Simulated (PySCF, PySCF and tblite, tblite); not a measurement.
# C₃H₉N: conformers and averaged spectra, part 2 of 4

PySCF and tblite. Atoms count from 0. The steps go on from the part before.

## 10. Shieldings, conformer 3: mPW1PW91/pcSseg-2

The job: settings as JSON, then the geometry in Å.

```
{"job": {"xc": "mPW1PW91", "basis": "pcSseg-2", "kind": "nmr", "pop": false}, "charge": 0, "multiplicity": 1}
C      1.444033     0.580814     0.325366
C      0.669494    -0.500164    -0.410197
N     -0.653104    -0.067405    -0.808157
C     -1.608764     0.035621     0.266205
H      1.486597     1.497756    -0.281637
H      0.978610     0.836084     1.289797
H      2.472089     0.249452     0.536194
H      1.220982    -0.770358    -1.325657
H      0.644663    -1.419726     0.220707
H     -1.011671    -0.689311    -1.526407
H     -1.705419    -0.884725     0.885795
H     -2.603089     0.275878    -0.139098
H     -1.338806     0.856570     0.949360
```

What it wrote:

```text
coarse grid: 9904 points
cycle   1  E = -174.4633279227  dE =  1.488e-01  |g| = 3.853e-01  |ddm| = 2.148e+00
cycle   2  E = -174.4478334152  dE =  1.549e-02  |g| = 4.708e-01  |ddm| = 7.372e-01
cycle   3  E = -174.5013361411  dE = -5.350e-02  |g| = 5.112e-02  |ddm| = 4.372e-01
cycle   4  E = -174.5017295866  dE = -3.934e-04  |g| = 2.385e-02  |ddm| = 4.191e-02
cycle   5  E = -174.5018456127  dE = -1.160e-04  |g| = 4.657e-03  |ddm| = 1.725e-02
cycle   6  E = -174.5018499757  dE = -4.363e-06  |g| = 7.954e-04  |ddm| = 3.278e-03
final grid: 92968 points
cycle   7  E = -174.5050379582  dE = -8.580e-05  |g| = 6.311e-03  |ddm| = 4.983e-02
cycle   8  E = -174.5050335952  dE =  4.363e-06  |g| = 7.599e-03  |ddm| = 1.013e-02
cycle   9  E = -174.5050477925  dE = -1.420e-05  |g| = 6.108e-04  |ddm| = 5.773e-03
cycle  10  E = -174.5050478491  dE = -5.653e-08  |g| = 3.202e-04  |ddm| = 5.752e-04
cycle  11  E = -174.5050478693  dE = -2.020e-08  |g| = 5.375e-05  |ddm| = 2.249e-04
cycle  12  E = -174.5050478699  dE = -5.841e-10  |g| = 8.891e-06  |ddm| = 4.762e-05
converged SCF energy = -174.5050478699

GIAO shielding tensors (ppm)
atom      isotropic    diamagn.    paramagn.     s11        s22        s33       span
  0 C      167.667     241.476     -73.810    147.595    170.859    184.546     36.951
  1 C      134.226     239.916    -105.690    109.438    127.958    165.284     55.846
  2 N      217.614     312.815     -95.201    192.353    195.625    264.864     72.512
  3 C      147.028     240.718     -93.690    114.437    144.086    182.562     68.124
  4 H       30.445      29.229       1.216     26.981     27.966     36.389      9.408
  5 H       29.978      30.597      -0.619     25.592     29.634     34.707      9.115
  6 H       30.395      28.630       1.765     26.565     27.760     36.860     10.295
  7 H       28.482      29.665      -1.182     23.675     27.894     33.878     10.203
  8 H       28.760      30.579      -1.819     23.770     28.623     33.888     10.118
  9 H       30.817      32.082      -1.265     21.209     30.405     40.837     19.628
 10 H       29.296      29.573      -0.277     25.354     26.804     35.729     10.375
 11 H       28.758      28.387       0.370     24.593     26.787     34.893     10.299
 12 H       28.729      30.402      -1.674     24.415     27.845     33.926      9.511
```

Wall time 33 s (1 thread of AMD EPYC 7B13, shared host); peak memory 0.94 GiB.

Key values: HOMO -6.41 eV, LUMO 0.60 eV; dipole 0.92 D.

## 11. Single-point energy, conformer 3: PBE0/def2-TZVP

The job, as its differences from that of step 10:

```diff
@@ -1,2 +1,2 @@
-{"job": {"xc": "mPW1PW91", "basis": "pcSseg-2", "kind": "nmr", "pop": false}, "charge": 0, "multiplicity": 1}
+{"job": {"xc": "PBE0", "basis": "def2-TZVP", "kind": "sp"}, "charge": 0, "multiplicity": 1}
 C      1.444033     0.580814     0.325366
```

What it wrote:

```text
coarse grid: 9904 points
cycle   1  E = -174.3006741981  dE =  1.549e-01  |g| = 3.764e-01  |ddm| = 2.300e+00
cycle   2  E = -174.2857977074  dE =  1.488e-02  |g| = 4.629e-01  |ddm| = 8.529e-01
cycle   3  E = -174.3373301641  dE = -5.153e-02  |g| = 4.665e-02  |ddm| = 5.110e-01
cycle   4  E = -174.3376375053  dE = -3.073e-04  |g| = 2.518e-02  |ddm| = 4.567e-02
cycle   5  E = -174.3377663469  dE = -1.288e-04  |g| = 4.170e-03  |ddm| = 1.963e-02
cycle   6  E = -174.3377699261  dE = -3.579e-06  |g| = 7.541e-04  |ddm| = 3.151e-03
final grid: 92968 points
cycle   7  E = -174.3260827941  dE = -5.500e-05  |g| = 7.930e-03  |ddm| = 4.943e-02
cycle   8  E = -174.3260756241  dE =  7.170e-06  |g| = 9.567e-03  |ddm| = 1.489e-02
cycle   9  E = -174.3260979115  dE = -2.229e-05  |g| = 7.543e-04  |ddm| = 8.525e-03
cycle  10  E = -174.3260980153  dE = -1.038e-07  |g| = 2.911e-04  |ddm| = 7.488e-04
cycle  11  E = -174.3260980317  dE = -1.647e-08  |g| = 5.121e-05  |ddm| = 2.109e-04
cycle  12  E = -174.3260980323  dE = -5.676e-10  |g| = 1.053e-05  |ddm| = 5.750e-05
converged SCF energy = -174.3260980323
```

Run time: 6.9 s. Hardware: 1 thread of AMD EPYC 7B13, shared host; peak memory 0.8 GiB.

In short: HOMO -6.35 eV, LUMO 1.18 eV; dipole 0.90 D.

## 12. Couplings, conformer 1: B3LYP/pcJ-1

The job: settings as JSON, then the geometry in Å.

```
{"job": {"xc": "B3LYP", "basis": "pcJ-1", "kind": "j"}, "charge": 0, "multiplicity": 1}
C     -1.853699    -0.196894    -0.052128
C     -0.500955     0.409475     0.265932
N      0.539714    -0.590228     0.257883
C      1.851448    -0.081180     0.562130
H     -2.650124     0.561195    -0.012419
H     -1.865074    -0.635342    -1.064268
H     -2.093579    -0.998359     0.662765
H     -0.295405     1.254386    -0.433448
H     -0.528451     0.862812     1.273564
H      0.546631    -1.071354    -0.639116
H      2.597556    -0.887083     0.489110
H      1.877388     0.291565     1.600478
H      2.188996     0.756417    -0.089950
```

What it wrote:

```text
coarse grid: 9904 points
cycle   1  E = -174.4193925662  dE =  1.217e-01  |g| = 4.233e-01  |ddm| = 2.533e+00
cycle   2  E = -174.3948402912  dE =  2.455e-02  |g| = 5.369e-01  |ddm| = 9.063e-01
cycle   3  E = -174.4644769050  dE = -6.964e-02  |g| = 5.481e-02  |ddm| = 5.328e-01
cycle   4  E = -174.4648478897  dE = -3.710e-04  |g| = 3.224e-02  |ddm| = 5.531e-02
cycle   5  E = -174.4650564381  dE = -2.085e-04  |g| = 4.316e-03  |ddm| = 2.276e-02
cycle   6  E = -174.4650599684  dE = -3.530e-06  |g| = 9.456e-04  |ddm| = 3.413e-03
final grid: 92968 points
cycle   7  E = -174.4965299877  dE = -7.092e-05  |g| = 6.043e-03  |ddm| = 1.724e-02
cycle   8  E = -174.4965247959  dE =  5.192e-06  |g| = 7.573e-03  |ddm| = 1.102e-02
cycle   9  E = -174.4965391220  dE = -1.433e-05  |g| = 4.916e-04  |ddm| = 6.326e-03
cycle  10  E = -174.4965391337  dE = -1.176e-08  |g| = 4.250e-04  |ddm| = 6.035e-04
cycle  11  E = -174.4965391690  dE = -3.527e-08  |g| = 3.012e-05  |ddm| = 2.839e-04
cycle  12  E = -174.4965391692  dE = -1.492e-10  |g| = 1.287e-05  |ddm| = 3.117e-05
converged SCF energy = -174.4965391692

Indirect spin-spin couplings (Hz)
  i      j    bonds     total        FC       PSO       DSO        SD
  0 C    1 C    1     39.792    40.052    -0.439     0.178         -
  0 C    2 N    2     -3.574    -3.740     0.141    -0.000     0.024
  0 C    3 C    3      6.972     7.015     0.045    -0.088         -
  0 C    4 H    1    131.662   129.832     1.267     0.564         -
  0 C    5 H    1    129.572   127.678     1.295     0.599         -
  0 C    6 H    1    135.166   133.464     1.109     0.592         -
  0 C    7 H    2     -0.883    -0.813     0.144    -0.214         -
  0 C    8 H    2     -4.463    -4.419     0.169    -0.213         -
  0 C    9 H    3      1.790     1.776     0.009     0.005         -
  0 C   10 H    4      0.637     0.651     0.313    -0.326         -
  0 C   12 H    4     -0.372    -0.350     0.254    -0.276         -
  1 C    2 N    1     -5.399    -5.150     0.446    -0.087    -0.608
  1 C    3 C    2     -0.802    -0.493    -0.280    -0.029         -
  1 C    4 H    2     -1.044    -1.040     0.184    -0.188         -
  1 C    5 H    2     -4.773    -4.762     0.171    -0.182         -
  1 C    6 H    2     -5.100    -5.099     0.174    -0.175         -
  1 C    7 H    1    131.381   129.919     0.556     0.906         -
  1 C    8 H    1    138.596   137.175     0.518     0.903         -
  1 C    9 H    2     -1.689    -1.649     0.304    -0.344         -
  1 C   10 H    3     13.677    13.739     0.474    -0.535         -
  1 C   11 H    3      1.432     1.489    -0.008    -0.050         -
  1 C   12 H    3      3.970     4.006    -0.006    -0.030         -
  2 N    3 C    1     -5.455    -5.044     0.271    -0.073    -0.610
  2 N    4 H    3     -8.625    -8.662    -0.135     0.185    -0.013
  2 N    5 H    3     -1.874    -1.830    -0.073     0.006     0.023
  2 N    6 H    3     -1.298    -1.334     0.043    -0.021     0.014
  2 N    7 H    2      0.431     0.481    -0.179     0.107     0.021
  2 N    8 H    2     -3.216    -3.119    -0.144     0.052    -0.006
  2 N    9 H    1    -69.696   -66.200    -2.918    -0.370    -0.207
  2 N   10 H    2     -2.324    -2.233    -0.191     0.092     0.008
  2 N   11 H    2     -2.843    -2.706    -0.213     0.081    -0.006
  2 N   12 H    2      0.162     0.284    -0.274     0.134     0.018
  3 C    4 H    4      1.315     1.327     0.328    -0.341         -
  3 C    5 H    4     -0.394    -0.372     0.273    -0.295         -
  3 C    6 H    4     -0.376    -0.354     0.265    -0.287         -
  3 C    7 H    3      3.144     3.171     0.029    -0.056         -
  3 C    8 H    3      1.731     1.775    -0.013    -0.032         -
  3 C    9 H    2     -1.497    -1.418     0.368    -0.447         -
  3 C   10 H    1    138.658   137.220     0.807     0.631         -
  3 C   11 H    1    140.129   138.707     0.760     0.661         -
  3 C   12 H    1    132.285   130.818     0.796     0.671         -
  4 H    5 H    2    -14.556   -14.644     2.668    -2.580         -
  4 H    6 H    2    -13.606   -13.664     2.766    -2.709         -
  4 H    7 H    3      2.296     2.402     0.345    -0.451         -
  4 H    8 H    3      3.542     3.655     0.401    -0.514         -
  4 H    9 H    4     -0.519    -0.419     1.632    -1.732         -
  4 H   11 H    5     -0.244    -0.173     0.908    -0.979         -
  4 H   12 H    5     -0.225    -0.152     0.899    -0.972         -
  5 H    6 H    2    -13.168   -13.253     2.607    -2.523         -
  5 H    7 H    3      4.919     5.042     0.487    -0.610         -
  5 H    8 H    3     16.431    16.560     2.747    -2.875         -
  5 H    9 H    4     -0.188    -0.239    -1.439     1.490         -
  5 H   10 H    5     -0.168    -0.096     0.877    -0.949         -
  6 H    7 H    3     15.454    15.574     2.738    -2.859         -
  6 H    8 H    3      4.864     4.975     0.431    -0.542         -
  6 H    9 H    4     -0.316    -0.211     0.400    -0.505         -
  6 H   10 H    5     -0.170    -0.100     0.868    -0.938         -
  7 H    8 H    2    -12.197   -12.283     1.895    -1.809         -
  7 H    9 H    3      1.822     1.976     0.850    -1.005         -
  7 H   10 H    4     -0.788    -0.652     1.581    -1.718         -
  7 H   11 H    4      0.482     0.602     0.667    -0.787         -
  7 H   12 H    4      0.779     0.773    -1.136     1.141         -
  8 H    9 H    3     15.929    16.036     3.599    -3.705         -
  8 H   11 H    4     -0.177    -0.194    -1.274     1.291         -
  8 H   12 H    4      0.540     0.654     0.480    -0.595         -
  9 H   10 H    3      4.075     4.200     0.414    -0.538         -
  9 H   11 H    3     16.580    16.693     3.592    -3.705         -
  9 H   12 H    3      0.944     1.130     1.041    -1.227         -
 10 H   11 H    2    -15.568   -15.561     2.482    -2.489         -
 10 H   12 H    2    -11.250   -11.260     2.526    -2.515         -
 11 H   12 H    2    -11.046   -11.075     2.373    -2.344         -
```

Run time: 20 s. Hardware: 1 thread of AMD EPYC 7B13, shared host; peak memory 0.78 GiB.

This run: HOMO -6.03 eV, LUMO 1.26 eV; dipole 0.89 D.

## 13. Couplings, conformer 2: B3LYP/pcJ-1

The job: settings as JSON, then the geometry in Å.

```
{"job": {"xc": "B3LYP", "basis": "pcJ-1", "kind": "j"}, "charge": 0, "multiplicity": 1}
C     -1.432504     0.404011     0.403332
C     -0.621262    -0.704116    -0.264284
N      0.646930    -0.319845    -0.843260
C      1.650283     0.132414     0.087119
H     -0.892311     0.859690     1.247980
H     -1.669140     1.207308    -0.314668
H     -2.386704     0.015498     0.793200
H     -0.424538    -1.506880     0.469723
H     -1.230111    -1.171048    -1.057819
H      0.504360     0.369594    -1.577712
H      2.589548     0.338135    -0.448762
H      1.865275    -0.666975     0.816020
H      1.395783     1.042700     0.671402
```

What it wrote:

```text
coarse grid: 9904 points
cycle   1  E = -174.4169734153  dE =  1.129e-01  |g| = 4.242e-01  |ddm| = 2.522e+00
cycle   2  E = -174.3956210629  dE =  2.135e-02  |g| = 5.254e-01  |ddm| = 8.902e-01
cycle   3  E = -174.4622451019  dE = -6.662e-02  |g| = 5.349e-02  |ddm| = 5.083e-01
cycle   4  E = -174.4626270414  dE = -3.819e-04  |g| = 2.823e-02  |ddm| = 5.269e-02
cycle   5  E = -174.4627815077  dE = -1.545e-04  |g| = 6.725e-03  |ddm| = 2.270e-02
cycle   6  E = -174.4627906465  dE = -9.139e-06  |g| = 7.847e-04  |ddm| = 5.362e-03
final grid: 92968 points
cycle   7  E = -174.4946355888  dE = -7.295e-05  |g| = 6.089e-03  |ddm| = 1.681e-02
cycle   8  E = -174.4946306666  dE =  4.922e-06  |g| = 7.526e-03  |ddm| = 1.091e-02
cycle   9  E = -174.4946447976  dE = -1.413e-05  |g| = 4.139e-04  |ddm| = 6.152e-03
cycle  10  E = -174.4946448096  dE = -1.201e-08  |g| = 3.258e-04  |ddm| = 4.895e-04
cycle  11  E = -174.4946448298  dE = -2.020e-08  |g| = 5.296e-05  |ddm| = 2.337e-04
cycle  12  E = -174.4946448303  dE = -5.380e-10  |g| = 8.042e-06  |ddm| = 4.842e-05
converged SCF energy = -174.4946448303

Indirect spin-spin couplings (Hz)
  i      j    bonds     total        FC       PSO       DSO        SD
  0 C    1 C    1     35.479    35.758    -0.459     0.180         -
  0 C    2 N    2      0.891     0.695     0.223     0.010    -0.037
  0 C    3 C    3      2.162     2.191    -0.018    -0.012         -
  0 C    4 H    1    131.672   129.805     1.254     0.613         -
  0 C    5 H    1    130.511   128.609     1.297     0.605         -
  0 C    6 H    1    130.311   128.450     1.291     0.570         -
  0 C    7 H    2     -0.661    -0.614     0.154    -0.201         -
  0 C    8 H    2     -0.462    -0.354     0.107    -0.216         -
  0 C    9 H    3      1.611     1.505     0.186    -0.080         -
  0 C   10 H    4     -0.661    -0.627     0.303    -0.336         -
  0 C   11 H    4      0.717     0.721     0.138    -0.141         -
  0 C   12 H    4      0.277     0.221    -0.103     0.159         -
  1 C    2 N    1     -5.503    -5.064     0.292    -0.086    -0.644
  1 C    3 C    2     -1.087    -0.830    -0.225    -0.032         -
  1 C    4 H    2     -4.307    -4.301     0.165    -0.171         -
  1 C    5 H    2     -4.264    -4.255     0.158    -0.168         -
  1 C    6 H    2     -1.172    -1.193     0.198    -0.177         -
  1 C    7 H    1    136.810   135.393     0.523     0.894         -
  1 C    8 H    1    139.387   137.984     0.540     0.863         -
  1 C    9 H    2     -0.705    -0.698     0.351    -0.358         -
  1 C   10 H    3     12.939    13.008     0.465    -0.534         -
  1 C   11 H    3      2.456     2.472     0.010    -0.025         -
  1 C   12 H    3      1.713     1.773     0.040    -0.100         -
  2 N    3 C    1     -5.871    -5.420     0.226    -0.075    -0.602
  2 N    4 H    3     -0.726    -0.799     0.007     0.043     0.022
  2 N    5 H    3     -0.837    -0.811    -0.055     0.028     0.001
  2 N    6 H    3     -2.789    -2.884    -0.072     0.189    -0.022
  2 N    7 H    2     -2.205    -2.103    -0.152     0.051    -0.001
  2 N    8 H    2     -3.432    -3.411    -0.100     0.057     0.022
  2 N    9 H    1    -71.276   -67.719    -2.962    -0.365    -0.231
  2 N   10 H    2     -3.163    -3.069    -0.194     0.088     0.012
  2 N   11 H    2     -2.554    -2.394    -0.229     0.078    -0.009
  2 N   12 H    2      0.059     0.179    -0.268     0.133     0.016
  3 C    6 H    4      0.246     0.278     0.294    -0.326         -
  3 C    7 H    3      3.014     3.011     0.033    -0.030         -
  3 C    8 H    3     11.625    11.692     0.492    -0.559         -
  3 C    9 H    2     -0.590    -0.561     0.416    -0.444         -
  3 C   10 H    1    139.575   138.140     0.792     0.643         -
  3 C   11 H    1    138.276   136.830     0.764     0.682         -
  3 C   12 H    1    132.774   131.285     0.793     0.696         -
  4 H    5 H    2    -12.897   -13.010     2.551    -2.438         -
  4 H    6 H    2    -14.521   -14.625     2.626    -2.523         -
  4 H    7 H    3      4.652     4.764     0.416    -0.528         -
  4 H    8 H    3     16.506    16.634     2.717    -2.845         -
  4 H    9 H    4     -0.358    -0.168     0.758    -0.948         -
  4 H   10 H    5     -0.207    -0.138     0.965    -1.035         -
  4 H   12 H    5     -0.166    -0.312    -2.112     2.257         -
  5 H    6 H    2    -14.574   -14.669     2.656    -2.561         -
  5 H    7 H    3     15.685    15.810     2.712    -2.837         -
  5 H    8 H    3      4.523     4.635     0.512    -0.625         -
  5 H    9 H    4     -0.194    -0.186    -1.115     1.107         -
  6 H    7 H    3      2.517     2.609     0.399    -0.491         -
  6 H    8 H    3      2.846     2.951     0.362    -0.466         -
  6 H    9 H    4     -0.774    -0.661     1.582    -1.695         -
  6 H   10 H    5     -0.189    -0.094     1.436    -1.531         -
  6 H   12 H    5     -0.261    -0.204     0.932    -0.989         -
  7 H    8 H    2    -16.531   -16.577     1.981    -1.936         -
  7 H    9 H    3     15.336    15.442     3.587    -3.692         -
  7 H   12 H    4      0.267     0.412     0.626    -0.771         -
  8 H    9 H    3      2.404     2.519     0.526    -0.641         -
  8 H   10 H    4      0.394     0.475     1.795    -1.876         -
  8 H   12 H    4     -0.618    -0.472     1.784    -1.929         -
  9 H   10 H    3      2.982     3.107     0.551    -0.675         -
  9 H   11 H    3     16.444    16.542     3.622    -3.721         -
  9 H   12 H    3      1.339     1.513     0.926    -1.100         -
 10 H   11 H    2    -15.999   -15.992     2.433    -2.439         -
 10 H   12 H    2    -11.186   -11.213     2.456    -2.430         -
 11 H   12 H    2    -11.058   -11.092     2.313    -2.279         -
```

Wall time 20 s (1 thread of AMD EPYC 7B13, shared host); peak memory 0.77 GiB.

Key values: HOMO -5.92 eV, LUMO 1.18 eV; dipole 0.93 D.

(Continued in part 3 of 4.)
